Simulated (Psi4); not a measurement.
**UB3LYP/def2-SVPD run of BNH3S (SMILES N[B]S)**

What is the vertical doublet–quartet gap of BNH3S at UB3LYP/def2-SVPD? 

The results are computed with Psi4 1.11.

2 further runs of the same task are left out: 2 set aside as unsound or not needed.

### 1 The system as given

BNH3S: 6 atoms, total charge 0, spin state doublet. As SMILES, `N[B]S`. The shape is that of a PBE0-D4/def2-TZVP optimisation. This is a higher conformer, about 7 kJ/mol above the lowest found by a separate search.

Bond lengths: N1–B2 1.380 Å, B2–S3 1.779 Å, N1–H4 1.005 Å, N1–H5 1.010 Å, S3–H6 1.355 Å. Angles: N1–B2–S3 132.0°, B2–N1–H4 122.5°, B2–N1–H5 124.0°, B2–S3–H6 100.0°, H4–N1–H5 113.6°.

### 2 Energy and gradient at UB3LYP/def2-SVPD

Contents of bh3ns.xyz:

```xyz
6
BH3NS
N     -0.621200     0.083000    -0.756700
B     -0.538400    -0.445500     0.515700
S      0.781100    -0.475200     1.709200
H     -1.454200     0.016000    -1.315600
H      0.135500     0.569200    -1.216600
H      1.739200     0.188500     1.017800
```

Contents of job.py:

```python
import psi4

psi4.set_memory('1600 MB')
psi4.set_num_threads(1)
psi4.core.set_output_file('bh3ns.out', False)

with open('bh3ns.xyz') as f:
    atoms = ''.join(f.readlines()[2:])
molecule = psi4.geometry('0 2\n' + atoms + 'symmetry c1')

psi4.set_options({
    'basis': 'def2-SVPD',
    'reference': 'uks',
    'puream': True,
    'e_convergence': 1e-09,
    'd_convergence': 1e-08,
    'scf_type': 'pk',
    'dft_radial_points': 99,
    'dft_spherical_points': 590,
    'maxiter': 200,
})

E = psi4.gradient('b3lyp')
print('gradient / Eh bohr^-1')
print(E.np.round(6))
for k, v in sorted(psi4.core.scalar_variables().items()):
    print(f'{k:45s} {v:18.10f}')
```

Started as:

```sh
python job.py
```

bh3ns.out:

```text
[...]
  Running in c1 symmetry.
[...]
  Nuclear repulsion =   81.705212903495422
[...]
  Multiplicity = 2
[...]
  Nalpha       = 16
  Nbeta        = 15
[...]
    Number of basis functions: 91
[...]
   @UKS iter   1:  -479.17722336865040   -9.22914e-02   8.30775e-03 DIIS/ADIIS
[...]
   @UKS iter  12:  -479.44783963326717   -2.48974e-11   8.62484e-09 DIIS
[...]
   @S^2 Observed:                7.527479591E-01
[...]
    Orbital Energies [Eh]
    ---------------------
    Alpha Occupied:
       1A    -88.855743     2A    -14.345244     3A     -7.947098
       4A     -6.793896     5A     -5.915926     6A     -5.911398
       7A     -5.908263     8A     -0.881126     9A     -0.743275
      10A     -0.533062    11A     -0.529241    12A     -0.451714
      13A     -0.345074    14A     -0.337323    15A     -0.265486
      16A     -0.202518
    Alpha Virtual:
      17A     -0.000293    18A      0.002199    19A      0.014044
      20A      0.038034    21A      0.049854    22A      0.062253
      23A      0.075744    24A      0.083270    25A      0.118076
[...]
  @UKS Final Energy:  -479.44783963326717
   => Energetics <=
    Nuclear Repulsion Energy =             81.7052129034954220
    One-Electron Energy =                -820.8876401367599556
    Two-Electron Energy =                 290.1961953796771354
    DFT Exchange-Correlation Energy =     -30.4616077796797349
    Empirical Dispersion Energy =           0.0000000000000000
    VV10 Nonlocal Energy =                  0.0000000000000000
    Total Energy =                       -479.4478396332671650
[...]
 Multipole Moments:
 ------------------------------------------------------------------------------------
     Multipole            Electronic (a.u.)      Nuclear  (a.u.)        Total (a.u.)
 ------------------------------------------------------------------------------------
 L = 1.  Multiply by 2.5417464519 to convert [e a0] to [Debye]
 Dipole X            :         -0.4993048            0.5922205            0.0929157
 Dipole Y            :         -1.2328966            1.7068750            0.4739784
 Dipole Z            :          2.3774417           -3.3761225           -0.9986808
 Magnitude           :                                                    1.1093476
[...]
  -Total Gradient:
     Atom            X                  Y                   Z
    ------   -----------------  -----------------  -----------------
       1        0.000613764931     0.000585571765    -0.000802159752
       2        0.004433030417     0.002005901595    -0.000772892129
       3       -0.000845380076     0.002822451737    -0.007144244281
       4        0.004372485360     0.000148425922     0.003388636650
       5       -0.004238380287    -0.002774645285     0.002690985154
       6       -0.004333560773    -0.002788329623     0.002642763579
[...]
```

Standard output:

```text
gradient / Eh bohr^-1
[[ 0.000614  0.000586 -0.000802]
 [ 0.004433  0.002006 -0.000773]
 [-0.000845  0.002822 -0.007144]
 [ 0.004372  0.000148  0.003389]
 [-0.004238 -0.002775  0.002691]
 [-0.004334 -0.002788  0.002643]]
CURRENT ENERGY                                   -479.4478396333
CURRENT REFERENCE ENERGY                         -479.4478396333
DD SOLVATION ENERGY                                 0.0000000000
DFT FUNCTIONAL TOTAL ENERGY                      -479.4478396333
DFT TOTAL ENERGY                                 -479.4478396333
DFT VV10 ENERGY                                     0.0000000000
DFT XC ENERGY                                     -30.4616077797
GRID ELECTRONS ALPHA                               15.9999998017
GRID ELECTRONS BETA                                14.9999997348
GRID ELECTRONS TOTAL                               30.9999995366
NUCLEAR REPULSION ENERGY                           81.7052129035
ONE-ELECTRON ENERGY                              -820.8876401368
PCM POLARIZATION ENERGY                             0.0000000000
PE ENERGY                                           0.0000000000
SCF ITERATION ENERGY                             -479.4478396333
SCF ITERATIONS                                     12.0000000000
SCF TOTAL ENERGY                                 -479.4478396333
TWO-ELECTRON ENERGY                               290.1961953797
XC GRID RADIAL POINTS                              99.0000000000
XC GRID SPHERICAL POINTS                          590.0000000000
XC GRID TOTAL POINTS                           337170.0000000000
```

Wall time 19 s (1 thread of Intel Xeon 6975P-C (Granite Rapids), shared host); peak memory 0.76 GiB.

### 3 The quartet

Contents of job.json:

```json
{
  "schema_name": "qcschema_input",
  "schema_version": 1,
  "molecule": {
    "schema_name": "qcschema_molecule",
    "schema_version": 2,
    "symbols": ["N", "B", "S", "H", "H", "H"],
    "geometry": [-1.17389787, 0.15684727, -1.42995576, -1.01742855, -0.84187299, 0.97453176, 1.47606508, -0.89799785, 3.22991989, -2.74803973, 0.03023562, -2.48612369, 0.25605789, 1.07563211, -2.2990408, 3.28661168, 0.35621337, 1.92336325],
    "molecular_charge": 0,
    "molecular_multiplicity": 4,
    "fix_symmetry": "c1",
    "fix_com": true,
    "fix_orientation": true
  },
  "driver": "gradient",
  "model": {
    "method": "b3lyp",
    "basis": "def2-SVPD"
  },
  "keywords": {
    "reference": "uks",
    "puream": true,
    "e_convergence": 1e-09,
    "d_convergence": 1e-08,
    "scf_type": "pk",
    "dft_radial_points": 99,
    "dft_spherical_points": 590,
    "maxiter": 200,
    "scf_properties": ["LOWDIN_CHARGES", "MAYER_INDICES", "DIPOLE"]
  }
}
```

Started as:

```sh
psi4 --qcschema job.json -n 1 --memory 1600MB
```

stdout (excerpt; [...] marks lines left out):

```text
[...]
  Running in c1 symmetry.
[...]
  Nuclear repulsion =   81.705212910576165
[...]
  Multiplicity = 4
[...]
  Nalpha       = 17
  Nbeta        = 14
[...]
    Number of basis functions: 91
[...]
   @UKS iter   1:  -478.87636854262320    2.08564e-01   9.09289e-03 DIIS/ADIIS
[...]
   @UKS iter  16:  -479.24119737492299   -2.16005e-12   2.90193e-09 DIIS
[...]
   @S^2 Observed:                3.757999661E+00
[...]
  @UKS Final Energy:  -479.24119737492299
   => Energetics <=
    Nuclear Repulsion Energy =             81.7052129105761651
    One-Electron Energy =                -819.9795093679979345
    Two-Electron Energy =                 289.4777327613991247
    DFT Exchange-Correlation Energy =     -30.4446336789003205
    Empirical Dispersion Energy =           0.0000000000000000
    VV10 Nonlocal Energy =                  0.0000000000000000
    Total Energy =                       -479.2411973749229901
[...]
 Multipole Moments:
 ------------------------------------------------------------------------------------
     Multipole            Electronic (a.u.)      Nuclear  (a.u.)        Total (a.u.)
 ------------------------------------------------------------------------------------
 L = 1.  Multiply by 2.5417464519 to convert [e a0] to [Debye]
 Dipole X            :        -10.4496451           11.1072433            0.6575981
 Dipole Y            :         16.6458361          -16.0173186            0.6285175
 Dipole Z            :        -44.5481564           43.6798855           -0.8682710
 Magnitude           :                                                    1.2575230
[...]
  -Total Gradient:
     Atom            X                  Y                   Z
    ------   -----------------  -----------------  -----------------
       1       -0.006098989091    -0.030477916843     0.064104351210
       2        0.032701243263     0.040860189023    -0.065024668011
       3       -0.014349104618    -0.000993715488    -0.009969445797
       4        0.004529524578    -0.000173419418     0.004265756396
       5       -0.004226187474    -0.004155456730     0.005841420255
       6       -0.012554662029    -0.005060465993     0.000785927687
[...]
```

The result, in JSON:

```text
{
 "driver": "gradient",
 "model": {
  "method": "b3lyp",
  "basis": "def2-SVPD"
 },
 "success": true,
 "return_result": [-0.006098989091331015, -0.030477916843323807, 0.06410435120962135, 0.032701243262803936, 0.04086018902335624, -0.0650246680113731, -0.014349104617756594, -0.0009937154884320648, -0.009969445796605414, 0.00452952457808925, -0.00017341941806800682, 0.004265756395784082, -0.0042261874737906935, -0.004155456730163709, 0.005841420255079027, -0.012554662028622404, -0.005060465993405969, 0.0007859276872566462],
 "properties": {
  "calcinfo_nbasis": 91,
  "calcinfo_nmo": 91,
  "calcinfo_nalpha": 17,
  "calcinfo_nbeta": 14,
  "calcinfo_natom": 6,
  "nuclear_repulsion_energy": 81.70521291057617,
  "return_energy": -479.241197374923,
  "return_gradient": [-0.006098989091331015, -0.030477916843323807, 0.06410435120962135, 0.032701243262803936, 0.04086018902335624, -0.0650246680113731, -0.014349104617756594, -0.0009937154884320648, -0.009969445796605414, 0.00452952457808925, -0.00017341941806800682, 0.004265756395784082, -0.0042261874737906935, -0.004155456730163709, 0.005841420255079027, -0.012554662028622404, -0.005060465993405969, 0.0007859276872566462],
  "scf_one_electron_energy": -819.9795093679979,
  "scf_two_electron_energy": 289.4777327613991,
  "scf_xc_energy": -30.44463367890032,
  "scf_dipole_moment": [0.657598133541546, 0.6285175227246214, -0.8682709626416454],
  "scf_total_energy": -479.241197374923,
  "scf_total_gradient": [-0.006098989091331015, -0.030477916843323807, 0.06410435120962135, 0.032701243262803936, 0.04086018902335624, -0.0650246680113731, -0.014349104617756594, -0.0009937154884320648, -0.009969445796605414, 0.00452952457808925, -0.00017341941806800682, 0.004265756395784082, -0.0042261874737906935, -0.004155456730163709, 0.005841420255079027, -0.012554662028622404, -0.005060465993405969, 0.0007859276872566462],
  "scf_iterations": 16
 }
}
```

It took 24 s on 1 thread of Intel Xeon 6975P-C (Granite Rapids), shared host; peak memory 0.76 GiB.

### 4 Outcome

Level: UB3LYP/def2-SVPD.

| quantity | value |
| --- | --- |
| doublet: total energy | -479.44784 Eh |
| doublet: dipole moment | 2.82 D |
| doublet: HOMO energy (highest over α and β) | -5.51 eV |
| doublet: LUMO energy (lowest over α and β) | -1.86 eV |
| doublet: ⟨S²⟩ | 0.753 |
| doublet: largest force on an atom | 0.397 eV/Å |
| quartet: total energy | -479.24120 Eh |
| quartet: dipole moment | 3.20 D |
| quartet: HOMO energy (highest over α and β) | -1.79 eV |
| quartet: ⟨S²⟩ | 3.758 |
| quartet: largest force on an atom | 4.292 eV/Å |
| vertical energy of the quartet above the doublet | 5.623 eV |

What this shows: At this shape the quartet lies 5.62 eV (130 kcal/mol) above the doublet. The largest force (doublet) is 0.40 eV/Å: the shape isn't a stationary point for this species at this level.
